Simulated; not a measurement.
Atom: gallium atom, Ga, charge 0, multiplicity 2.

Property: electron affinity (to the triplet state of charge -1; a negative value means that the extra electron is unbound and the number depends on the basis; each state is the SCF solution reached for its spin), in eV. Valence correlation only, unless marked. UHF or UKS for open shells. No spin-orbit coupling. The frozen core is the preceding noble-gas configuration, with the filled d and f shells of earlier blocks. No relativistic terms. Anions need diffuse functions: aug- sets have them; def2-D sets add few. CBS(X,Y): correlation extrapolated as X^-3; Hartree-Fock from the larger set.

```csv
level,program,electron affinity (eV)
B3LYP/def2-TZVPD,unnamed code,-0.10
CAM-B3LYP/def2-TZVPD,unnamed code,-0.12
wB97X-V/def2-TZVPD,unnamed code,-0.20
SCS-MP2/aug-cc-pVDZ,unnamed code,0.14
SCS-MP2/aug-cc-pVTZ,unnamed code,0.18
SCS-MP2/aug-cc-pVQZ,unnamed code,0.20
CCSD/aug-cc-pVDZ,unnamed code,?
CCSD/aug-cc-pVTZ,unnamed code,0.29
CCSD/def2-TZVPPD,unnamed code,-0.10
CCSD/aug-cc-pVQZ,unnamed code,0.31
CCSD/def2-QZVPPD,unnamed code,?
"CCSD(T)/CBS(aug-cc-pVTZ,aug-cc-pVQZ)",unnamed code,?
```

Question: Complete the blanks.

Answer: 
- CCSD/aug-cc-pVDZ, electron affinity (eV): 0.26
- CCSD/def2-QZVPPD, electron affinity (eV): 0.16
- CCSD(T)/CBS(aug-cc-pVTZ,aug-cc-pVQZ), electron affinity (eV): 0.37

The program is an electronic-structure code.
